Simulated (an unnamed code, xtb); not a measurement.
**C3H8N: which of two conformers lies lower**

Structure I is `CC[CH]N`, a doublet and structure II is `CC[CH]N`, a doublet. Both are isolated molecules in the gas phase, relaxed with r2SCAN-D4/def2-SVP.

I (Å):

```csv
atom,x (Å),y (Å),z (Å)
C,0.9490,-0.4817,-0.2086
C,2.4467,-0.6251,0.0769
C,2.7846,-0.8324,1.5170
N,2.1735,-1.8944,2.1982
H,0.3944,-1.4028,0.0381
H,0.7657,-0.2810,-1.2756
H,0.5105,0.3444,0.3750
H,2.9745,0.2773,-0.2753
H,2.8405,-1.4625,-0.5450
H,3.8027,-0.6047,1.8525
H,2.3534,-1.8987,3.1986
H,1.1715,-1.9689,2.0340
```

II (Å):

```xyz
12

C     0.9195    0.0080   -0.4019
C     1.9995   -0.9216    0.1434
C     2.0620   -0.9273    1.6331
N     2.9013   -1.8628    2.2505
H    -0.0772   -0.2855   -0.0355
H     0.8967    0.0010   -1.5025
H     1.0967    1.0474   -0.0796
H     2.9847   -0.6365   -0.2932
H     1.8197   -1.9544   -0.2197
H     1.9661    0.0276    2.1654
H     2.8001   -1.9108    3.2608
H     2.8341   -2.7985    1.8529
```

Energies in hartree; the thermal terms are from r2SCAN-D4/def2-SVP harmonic frequencies (ideal gas, rigid rotor, one conformer each, 600 K, 1 atm) and include the zero-point energy:

```
                              I           II
E, CCSD(T)/def2-SVP  −173.194552  −173.195065
    E, MP2/def2-SVP  −173.122019  −173.122545
  E, MP2/def2-TZVPP  −173.450658  −173.451026
  zero-point energy     0.107077     0.106871
       H(600 K) − E     0.127828     0.127672
       G(600 K) − E     0.037837     0.037758
```

Q: Correct the CCSD(T) difference for the basis set by the MP2 change, then work out ΔE, ΔE₀, ΔH and ΔG for I → II in kJ/mol (1 Eh = 2625.50 kJ/mol) and the equilibrium ratio [II]/[I].

A: 1. Differences II − I: CCSD(T) −0.000513, MP2 in the small set −0.000526, MP2 in the large set −0.000368 Eh.
2. ΔE = −0.000513 + (−0.000368 − (−0.000526)) = −0.000355 Eh = −0.93 kJ/mol.
3. ΔE₀ = ΔE + ΔZPE = −0.000355 + (−0.000206) Eh = −1.47 kJ/mol.
4. ΔH = ΔE + (−0.000156) Eh = −1.34 kJ/mol.
5. ΔG = ΔE + (−0.000079) Eh = −1.14 kJ/mol, so ΔS = (ΔH − ΔG)/T = −0.3 J/(mol K).
6. kT = 1.9001 mEh, so K = [II]/[I] = exp(−ΔG/kT) = exp(+0.23) ≈ 1.3.

The two are too close for this level to say which is favoured. An error of 4 kJ/mol in ΔG would change K by a factor of 2.2. Mirror images and further conformers aren't counted.

Other levels gave ΔE = −1.4 (r2SCAN-D4/def2-SVP); −3.2 (HF/def2-SVP); −1.4 (MP2/def2-SVP); −1.3 (CCSD(T)/def2-SVP) kJ/mol. Open shells are spin-unrestricted. The correlated steps freeze 4 core orbitals. Programs: unnamed code.

The unnamed code was a development build.
